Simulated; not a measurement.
`C=CC(O)F` and `C=CC(F)S` differ in one element.

PBE0-D4/def2-TZVP geometries, multiplicity 1. Each molecule was computed in one conformer, which needn't be the lowest.

```
                                      property  `C=CC(O)F`
         HOMO energy (ωB97M-V/def2-TZVPP) / eV      -10.60
size of the dipole moment (PBE/def2-TZVPP) / D        1.97
             LUMO energy (PBE/def2-TZVPP) / eV       -1.47
          HOMO–LUMO gap (PBE0/def2-TZVPP) / eV        7.89
         LUMO energy (ωB97M-V/def2-TZVPP) / eV        1.71
            HOMO energy (PBE0/def2-TZVPP) / eV       -8.31
```

Q: What does the change do to each property? (An estimate is asked.)

A: The calculation gave: 
```
                                      property  `C=CC(F)S`  shift
         HOMO energy (ωB97M-V/def2-TZVPP) / eV       -9.63   0.97
size of the dipole moment (PBE/def2-TZVPP) / D        1.56  -0.41
             LUMO energy (PBE/def2-TZVPP) / eV       -1.35   0.12
          HOMO–LUMO gap (PBE0/def2-TZVPP) / eV        7.07  -0.82
         LUMO energy (ωB97M-V/def2-TZVPP) / eV        1.78   0.07
            HOMO energy (PBE0/def2-TZVPP) / eV       -7.41   0.90
```

With PBE0 the HOMO rises by 0.90 eV and the LUMO rises by 0.08 eV, so the gap narrows by about 0.82 eV. PBE moves the HOMO by 0.97 eV and ωB97M-V by 0.97 eV. Dipoles are sizes alone; their direction can turn.

Positive LUMOs are unbound, so they and the gaps depend on the basis.

Wall times of runs on species here (10 atoms): PBE0-D4/def2-TZVPP single point (2 runs), 1.6 to 2.5 s each; wB97M-V/def2-TZVPP single point (2 runs), 4.5 to 7 s each; PBE0-D4/def2-TZVP relaxation (2 runs), 18 to 20 s each. They ran on 4 threads of Arm Neoverse V2 or Intel Xeon Platinum 8488C. The hosts were shared, and the program was a development build.
